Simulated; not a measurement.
in.yaml

```yaml
crystal:
  periodic: [false, false, false]
  atoms:
    - {symbol: Ge, position_ang: [0.000000, 0.000000, 0.000000]}
    - {symbol: Li, position_ang: [0.000000, 0.000000, 2.497400]}
basis:
  gaussian: {orbitals: def2-SVP}
total_charge: -1
magnetization: {spin_polarized: true, initial_magnetization: 0}
correlation: {method: bccd, electrons: outside_noble_gas}
output: {forces: true}
```

```sh
$ dft run in.yaml --threads 1 --pin off --events-out ev --progress --plain --max-ram 2393MiB
```

The program prints:

```
442 factors; integrals over basis functions are off by at most 4.2e-4 eV
mean field evaluation 1: about -56664.8645 eV, gradient 1.0e1 eV
mean field evaluation 2: about -56664.8812 eV, gradient 1.0e1 eV
mean field evaluation 4: about -56666.1648 eV, gradient 1.4e0 eV
mean field evaluation 8: about -56666.2007 eV, gradient 2.0e-1 eV
mean field evaluation 16: about -56666.3814 eV, gradient 1.2e0 eV
mean field evaluation 32: about -56668.1077 eV, gradient 2.5e-2 eV
mean field evaluation 64: about -56668.0736 eV, gradient 4.2e-1 eV
mean field evaluation 96: about -56666.2038 eV, gradient 1.3e-3 eV
mean field evaluation 128: about -56667.3703 eV, gradient 9.3e-7 eV
mean field evaluation 160: about -56667.3684 eV, gradient 2.6e-1 eV
...
mean field -56668.10771850 eV, -2082.5145476320 hartree, gradient 2.1e-6 eV, S^2 1.938364; 24 other end points of the search recorded, 0 dependent functions left out
determinant -56668.10771850 eV, -2082.5145476320 hartree, with singles and doubles -56670.10254142 eV, -2082.5878560219 hartree
determinant -56668.08624597 eV, -2082.5137585308 hartree, with singles and doubles -56670.15109177 eV, -2082.5896402146 hartree
determinant -56667.94809411 eV, -2082.5086815439 hartree, with singles and doubles -56669.91775986 eV, -2082.5810654251 hartree
determinant -56667.29945777 eV, -2082.4848445979 hartree, with singles and doubles -56670.09199556 eV, -2082.5874684690 hartree
determinant -56666.95487294 eV, -2082.4721813388 hartree, with singles and doubles -56669.32340817 eV, -2082.5592234033 hartree
determinant -56666.46093644 eV, -2082.4540295075 hartree, with singles and doubles -56669.18158877 eV, -2082.5540116365 hartree
determinant -56666.20376765 eV, -2082.4445787288 hartree, with singles and doubles -56669.31004615 eV, -2082.5587323580 hartree
determinant -56668.10771850 eV, -2082.5145476320 hartree, with singles and doubles -56670.14154954 eV, -2082.5892895439 hartree
determinant -56668.08624597 eV, -2082.5137585308 hartree, with singles and doubles -56670.17721667 eV, -2082.5906002870 hartree
determinant -56667.94809411 eV, -2082.5086815439 hartree, with singles and doubles -56669.94725317 eV, -2082.5821492840 hartree
determinant -56667.29945777 eV, -2082.4848445979 hartree, with singles and doubles -56670.14457971 eV, -2082.5894009007 hartree
...
15 core orbitals not correlated: weight in the atoms' cores, before any rotation towards them, 1.000 or more for the frozen orbitals, at most 0.000 for the correlated occupied ones
reference -56667.29945777 eV, -2082.4848445980 hartree; 3, 3 occupied and 23, 23 virtual orbitals, 442 factors
second order -2.01897775 eV of doubles, -0.00000000 eV of singles
...
cycle  14  -2.85046932 eV  change   -1.7e-5 eV  update   3.4e-5
cycle  15  -2.85046924 eV  change    8.1e-8 eV  update   3.0e-5
cycle  16  -2.85046328 eV  change    6.0e-6 eV  update   2.5e-5
cycle  17  -2.85045844 eV  change    4.8e-6 eV  update   1.7e-5
cycle  18  -2.85045354 eV  change    4.9e-6 eV  update   9.5e-6
cycle  19  -2.85044841 eV  change    5.1e-6 eV  update   4.5e-6
cycle  20  -2.85044521 eV  change    3.2e-6 eV  update   2.8e-6
cycle  21  -2.85044083 eV  change    4.4e-6 eV  update   1.7e-6
cycle  22  -2.85043832 eV  change    2.5e-6 eV  update   1.0e-6
cycle  23  -2.85043740 eV  change    9.3e-7 eV  update   5.1e-7
WARN: the results are in doubt because among natural orbitals the method converges to other amplitudes
the calculation of the forces begins
Total energy: -56670.14989517 eV, -2082.5895962403 hartree
Atom 0 at     0.000000     0.000000     0.000000 Å, force    -0.000000     0.000000    -0.561431 eV/Å
Atom 1 at     0.000000     0.000000     2.497400 Å, force     0.000000    -0.000000     0.561431 eV/Å
Dipole moment:    -0.000000     0.000000    -0.945859 e Å
In doubt: among natural orbitals the method converges to other amplitudes
```

Forces (eV/Å):
```
Ge   0.000  0.000 -0.561
Li   0.000  0.000  0.561
```

The singles that turn the determinant into the Brueckner one have T1 = 0.030.

Ran on 1 thread of Arm Neoverse V2, shared host: 15 s wall, 0.11 GiB peak host memory.
